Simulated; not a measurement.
The gradient vanishes at this geometry of CHN, reached from a start meant as hydrogen isocyanide (point group C∞v).

```xyz
3

C     -0.0325    -0.0046    -0.0006
N      1.1212     0.1624     0.0191
H     -1.0886    -0.1577    -0.0185
```
Charge 0, spin multiplicity 1.

Task: Minimum or saddle, according to frozen-core MP2/def2-TZVP, restricted?

Result: Minimum. Vibrational wavenumbers (cm⁻¹): 733, 733, 2033, 3462. The intended structure (SMILES [C-]#[NH+]) lies 18.5 kcal/mol higher at this level.
